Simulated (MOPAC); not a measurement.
MOPAC input (AM1):

```
AM1 FORCE THERMO(298,298) PRECISE LET CHARGE=-1 GEO-OK AUX(PRECISION=9) THREADS=1
HO

O     0.00000000 1    0.00000000 1   -0.09468232 1
H     0.00000000 1    0.00000000 1    0.84929684 1
```

From the last part of the output:

```
     H    2   7.352961   7.352880

          HEAT OF FORMATION =     -14.120115 KCALS/MOLE

          ZERO POINT ENERGY       5.186 KCAL/MOL

           NORMAL COORDINATE ANALYSIS (Total motion = 1 Angstrom)

   Root No.       1

                 1 Sig

                3628.0

           1   -0.0593
           2    0.0000
           3    0.0000
           4    0.9407
           5   -0.0000
           6   -0.0000

           MASS-WEIGHTED COORDINATE ANALYSIS (NORMAL COORDINATES)

   Root No.       1

                 1 Sig

                3628.0

           1   -0.2434
           2    0.0000
           3    0.0000
           4    0.9699
           5   -0.0000
           6   -0.0000

          DESCRIPTION OF VIBRATIONS

 VIBRATION          1    1Sig        ATOM PAIR     ENERGY CONTRIBUTION    RADIAL
 FREQUENCY          3627.96         O 1 -- H 2        +100.0% (100.0%)    100.0%
 TRANSITION DIPOLE   0.8191
 TRAVEL (Ang.)       0.1400
 REDUCED MASS        0.9482
 EFFECTIVE MASS      1.3959
 FORCE CONSTANT      7.3530

      SYMMETRY NUMBER FOR POINT-GROUP C*v =  1

          SYSTEM IS A GROUND STATE

 HO

          MOLECULE IS LINEAR

          THERE ARE  1 GENUINE VIBRATIONS IN THIS SYSTEM
          THIS THERMODYNAMICS CALCULATION IS LIMITED TO
          MOLECULES WHICH HAVE NO INTERNAL ROTATIONS

                    CALCULATED THERMODYNAMIC PROPERTIES
                                          *
   TEMP. (K)   PARTITION FUNCTION   H.O.F.    ENTHALPY  HEAT CAPACITY ENTROPY
                                   KCAL/MOL   CAL/MOLE    CAL/K/MOL  CAL/K/MOL

 298.00  VIB.     0.1000D+01                     0.0003     0.0000     0.0000
         ROT.     0.1038D+02                   592.1869     1.9872     6.6372
         INT.     0.1038D+02                   592.1871     1.9872     6.6372
         TRA.     0.6781D+26                  1480.4672     4.9680    34.4352
         TOT.                      -14.120    2072.6543     6.9552    41.0724

   *: NOTE: HEATS OF FORMATION ARE RELATIVE TO THE
            ELEMENTS IN THEIR STANDARD STATE AT 298K
              (=  Standard Enthalpy of Formation).

            Hvib:  Zero-point energy is not included.
                   frequencies of less than zero cm-1 are not included.
            Hrot = (3/2)RT
            Htra = (3/2)RT + pV = (5/2)RT

            Heat capacity is Cp, not Cv

          For more information, see: HTTP://OpenMOPAC.net/Manual/thermochemistry.html

           FORCE CONSTANT IN CARTESIAN COORDINATES (Millidynes/A)

    ATOM   CHEMICAL       X               Y               Z
   NUMBER   SYMBOL  FORCE CONSTANT  FORCE CONSTANT  FORCE CONSTANT

      1       O        7.352960       -0.003466       -0.003466
      2       H        7.352960       -0.003466       -0.003466

 **********************
 *                    *
 * JOB ENDED NORMALLY *
 *                    *
 **********************

 == MOPAC DONE ==
```

The dipole moment of an ion depends on the origin.
